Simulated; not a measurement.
The input, for the program:

```yaml
crystal:
  periodic: [false, false, false]
  atoms:
    - {symbol: B, position_ang: [-0.000235, -0.216621, -0.738904]}
    - {symbol: Si, position_ang: [0.000057, -0.360027, 1.164652]}
    - {symbol: P, position_ang: [0.000067, -0.246140, -2.494670]}
    - {symbol: H, position_ang: [0.000110, 0.822787, 2.068922]}
basis:
  gaussian: {orbitals: cc-pVDZ}
magnetization: {spin_polarized: false, initial_magnetization: 5}
hamiltonian: {xc: {name: PBE0}, pseudopotentials: {relativity: none}}
correlation: {method: bccd, electrons: outside_noble_gas}
scf: {lower_state_search: off}
```

```sh
$ dft run in.yaml --threads 1 --pin off --events-out ev --progress --plain --max-ram 2393MiB
```

The program prints:

```
these checks for a lower state are left out or cut short: stability, starts, cluster_reference, orbital_swaps, neighbouring_geometries, increment
552 factors; integrals over basis functions are off by at most 1.4e-3 eV
mean field evaluation 1: about -17842.5690 eV, gradient 1.4e1 eV
mean field evaluation 2: about -17842.6891 eV, gradient 1.4e1 eV
mean field evaluation 4: about -17843.6509 eV, gradient 2.4e0 eV
mean field evaluation 8: about -17843.6928 eV, gradient 1.9e-1 eV
mean field evaluation 16: about -17843.6932 eV, gradient 4.9e-4 eV
mean field -17843.69319894 eV, -655.7436301714 hartree, gradient 6.3e-6 eV, S^2 8.750000; 0 other end points of the search recorded, 0 dependent functions left out
11 core orbitals not correlated: weight in the atoms' cores, before any rotation towards them, 1.000 or more for the frozen orbitals, at most 0.000 for the correlated occupied ones
reference -17816.00120428 eV, -654.7259681378 hartree; 9, 4 occupied and 35, 40 virtual orbitals, 552 factors
second order -5.55760038 eV of doubles, -0.29673500 eV of singles
cycle   1  -6.59197507 eV  change   -7.4e-1 eV  update   6.8e-2
cycle   2  -6.81348824 eV  change   -2.2e-1 eV  update   2.3e-2
cycle   3  -6.84986117 eV  change   -3.6e-2 eV  update   8.5e-3
cycle   4  -6.85248876 eV  change   -2.6e-3 eV  update   3.3e-3
cycle   5  -6.85266541 eV  change   -1.8e-4 eV  update   1.4e-3
cycle   6  -6.85265078 eV  change    1.5e-5 eV  update   6.3e-4
cycle   7  -6.85267474 eV  change   -2.4e-5 eV  update   2.9e-4
cycle   8  -6.85271907 eV  change   -4.4e-5 eV  update   1.5e-4
cycle   9  -6.85270002 eV  change    1.9e-5 eV  update   8.9e-5
cycle  10  -6.85268735 eV  change    1.3e-5 eV  update   4.9e-5
cycle  11  -6.85269363 eV  change   -6.3e-6 eV  update   2.9e-5
cycle  12  -6.85269474 eV  change   -1.1e-6 eV  update   1.6e-5
Total energy: -17822.85389901 eV, -654.9778000245 hartree
Checks for a lower state left out: stability, starts, cluster_reference, orbital_swaps, neighbouring_geometries, increment
```

Ran on 1 thread of AMD EPYC, shared host: 7.5 s wall, 0.18 GiB peak host memory.
